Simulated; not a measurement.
This script for a search for lower mean-field states of ClFH2Si, SMILES F[SiH2]Cl with the program's Python interface holds a mistake.

The script reads `clfh2si.xyz`:
```text
5

F    -0.46930    0.11860    1.54190
Si    0.06520   -0.07660    0.05740
Cl   -1.07960    0.97790   -1.31200
H     0.06310   -1.50370   -0.29650
H     1.47050    0.41010   -0.03210
```

Script `clfh2si_states.py`:
```python
"""Does a wider search find a lower mean-field state of ClFH2Si?"""

import warnings

import dft as az
import numpy as np

BASIS_SET = "6-31G*"
FUNCTIONAL = "HF"


def main() -> None:
    warnings.simplefilter("ignore", az.DeckWarning)

    molecule = az.Crystal.molecule_from_extxyz("clfh2si.xyz")
    symbols = [site.symbol for site in molecule.cartesian_sites]

    start = np.array([site.position_ang for site in molecule.cartesian_sites])
    for factor in [1.0, 1.5]:
        xyz = (start - start.mean(axis=0)) * factor
        scaled = az.Crystal.molecule()
        for symbol, place in zip(symbols, xyz):
            scaled = scaled.atom(symbol, place.tolist())
        job = scaled.calculation().basis(gaussian=BASIS_SET).functional(FUNCTIONAL).spin("collinear")
        for search in ("off", "standard"):
            try:
                data = job.scf(lower_state_search=search).run().report
            except az.DftError as error:
                print(f"x{factor} search {search}: {type(error).__name__}")
                continue
            state = data["mean_field"]["state"]
            print(f"all distances x{factor}, search {search:8s} E = {data['total_energy']:.5f} eV  <S^2> = {abs(state['spin_squared']):.3f}  other states met: {len(data['mean_field']['others'])}")


if __name__ == "__main__":
    main()
```

```console
$ python clfh2si_states.py
Traceback (most recent call last):
  File "clfh2si_states.py", line 36, in <module>
    main()
    ~~~~^^
  File "clfh2si_states.py", line 32, in main
    print(f"all distances x{factor}, search {search:8s} E = {data['total_energy']:.5f} eV  <S^2> = {abs(state['spin_squared']):.3f}  other states met: {len(data['mean_field']['others'])}")
                                                             ~~~~^^^^^^^^^^^^^^^^
KeyError: 'total_energy'
$ echo $?
1
```

Why does it end like this?

The fault: the report has no such key (the free energy stands under free_energy_ev). The correction:

```diff
--- before
+++ after
@@ -31,3 +31,3 @@
             state = data["mean_field"]["state"]
-            print(f"all distances x{factor}, search {search:8s} E = {data['total_energy']:.5f} eV  <S^2> = {abs(state['spin_squared']):.3f}  other states met: {len(data['mean_field']['others'])}")
+            print(f"all distances x{factor}, search {search:8s} E = {data['free_energy_ev']:.5f} eV  <S^2> = {abs(state['spin_squared']):.3f}  other states met: {len(data['mean_field']['others'])}")
```

With that change:

Running `python clfh2si_states.py` prints:
```text
all distances x1.0, search off      E = -23105.43515 eV  <S^2> = 0.000  other states met: 0
all distances x1.0, search standard E = -23105.43515 eV  <S^2> = 0.000  other states met: 0
all distances x1.5, search off      E = -23092.69726 eV  <S^2> = 0.000  other states met: 0
all distances x1.5, search standard E = -23094.48783 eV  <S^2> = 1.796  other states met: 11
```

Notes:
- Total energies depend on the basis set; only differences at equal settings carry meaning.
- The count of other states can hold repeated and symmetry-equivalent ends of the search; scaling all distances is a test, and for more than two atoms no physical path.
- The structure is a rough, unrelaxed start.
- The expectation value of S² is noticeably off S(S+1) in at least one run, so that state is spin-contaminated.
- Run time: 11 s on 1 thread of Arm Neoverse V1 (shared host), peak memory 0.21 GiB.
